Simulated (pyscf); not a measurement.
`[OH][BH][OH]` + `[CH4]` -> `[CH3][B]([OH])[OH]` + `[H][H]`, a four-centre exchange (singlet surface; B–H, C–H broken, B–C, H–H formed). Structures and frequencies: ωB97X-D3(BJ)/def2-SVP in PySCF. Energies in kcal/mol from the separated reactants.

Small-basis levels: PySCF, no dispersion term, spherical d functions. AM1 to PM7: differences of heats of formation from MOPAC, which are fitted to 298 K values and so differ in kind from electronic energies by zero-point and thermal terms. GFN2-xTB: tblite. Cost: rough CPU time at the saddle relative to B3LYP/6-31G*, from one job on a shared machine.

```
level                   barrier  reaction energy        cost
----------------------  -------  ---------------  ----------
SVWN5/6-31G*               46.2             +4.5           1
BP86/6-31G*                61.8             +6.9           2
PBE/6-31G*                 58.8             +6.3           2
B3LYP/STO-3G              105.4             +7.5         0.5
B3LYP/3-21G                69.3             +4.9         0.8
B3LYP/LANL2DZ              70.8             +5.9         0.8
B3LYP/6-311+G**             [?]             +7.2           2
GFN2-xTB                   80.8            +21.4           –
PM6                         [?]            -27.7           –
ωB97M-D3(BJ)/def2-TZVP      [?]             +5.3           –
```

Problem. Complete the blanks.

Solution. 
- B3LYP/6-311+G**, barrier: 65.3
- PM6, barrier: 42.0
- ωB97M-D3(BJ)/def2-TZVP, barrier: 61.6

Against the last row the barrier runs from -19.6 (PM6) to +43.7 kcal/mol (B3LYP/STO-3G). ωB97M-D3(BJ)/def2-TZVP has limits of its own. At the saddle there is also a short B–H contact that neither side keeps. One saddle was located; it need not be the lowest between these sides.
